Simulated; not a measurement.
# One arrangement of a pair

The pair of H2O (SMILES O, atoms 1–3) and CS2 (SMILES S=C=S, atoms 4–6), both closed shells, in one local arrangement (a lower one may exist), relaxed at PBE0-D4/def2-TZVP:

O1  (-0.258, -0.178, -1.875)
H2  (0.635, -0.513, -1.768)
H3  (-0.321, 0.547, -1.248)
S4  (-0.492, -1.389, 1.952)
C5  (-0.019, 0.045, 1.632)
S6  (0.456, 1.488, 1.308)
(Å)

Program: an electronic-structure code. Basis: def2-TZVPPD, with def2-QZVPPD for the basis limit. Cores are frozen in the correlated methods. B3LYP uses VWN-RPA correlation. Extrapolation: Hartree–Fock as exp(−7.88 √X), correlation as X^−2.97. Interaction energies count from these two fragments, frozen as in the pair, with the counterpoise correction; negative means bound.

(1) What is the interaction energy by CCSD(T) at an estimated basis limit (MP2 extrapolated from triple and quadruple zeta, plus CCSD(T) − MP2 in triple zeta)? (An estimate is asked for; the value comes from the calculation.)

(2) Which atoms make the shortest contact between the fragments?

No T1 diagnostic of these runs exceeds 0.021.

Answers

(1) The calculation gives: -1.18 kcal/mol. Hartree–Fock alone gives 0.62 kcal/mol at the basis limit, so without correlation the pair would not bind at this distance. It counts from the two fragments frozen as in the pair.

The same quantity by other methods in triple zeta, and each one's difference from that estimate:
```csv
method,E_int (kcal/mol),difference
PBE-D4,-1.43,-0.25
revPBE-D4,-1.10,0.08
BLYP-D4,-1.06,0.13
r2SCAN-D4,-1.35,-0.17
B97M-V,-1.17,0.02
PBE0-D4,-1.28,-0.10
B3LYP-D4,-1.16,0.02
HSE06-D4,-1.28,-0.10
wB97X-V,-1.16,0.02
wB97M-V,-1.16,0.02
B2PLYP,-0.35,0.83
HF,0.64,1.83
MP2,-1.01,0.17
CCSD,-0.61,0.57
CCSD(T),-0.88,0.30
```
Differences are method less estimate.

(2) H3 and S6, 2.83 Å apart.

Basis-set superposition shift (counterpoise-corrected less uncorrected): CCSD(T) 0.39; MP2 0.38; HF 0.03; PBE0-D4 0.03; wB97M-V 0.03 kcal/mol.

For scale, one of the runs: CCSD(T)/def2-TZVPPD, 213 basis functions, launched by `dft run in.yaml --threads 4 --pin off --events-out ev --progress --plain --max-ram 9574MiB`. Hardware: 4 CPU threads of an Arm Neoverse V1, shared host. Wall time 44 s; peak host memory 2.9 GiB.
